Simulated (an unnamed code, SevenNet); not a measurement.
## Chalcopyrite CuInS2: equilibrium volume per atom by level of theory

No measured value is used here.

```csv
level (code),value (Å³/atom)
SevenNet-0,21.68
LDA (unnamed code),20.11
PBE (unnamed code),[?]
PBE-D4 (unnamed code),21.00
PBEsol-D3(BJ) (unnamed code),20.14
r²SCAN (unnamed code),[?]
r²SCAN-D4 (unnamed code),20.96
```

Question: Fill in the missing entries.

Answer: 
- PBE (unnamed code), value (Å³/atom): 21.84
- r²SCAN (unnamed code), value (Å³/atom): 21.21

PBE: the gap of the solid is closed in this run. Cutoffs differ between the levels. The unnamed code's density-functional and Hartree–Fock values are scalar-relativistic unless marked +SOC, with PAW data made under PBE.

Machine-learned potentials (SevenNet-0) are trained on DFT data: a solid inside that data is no test of them.
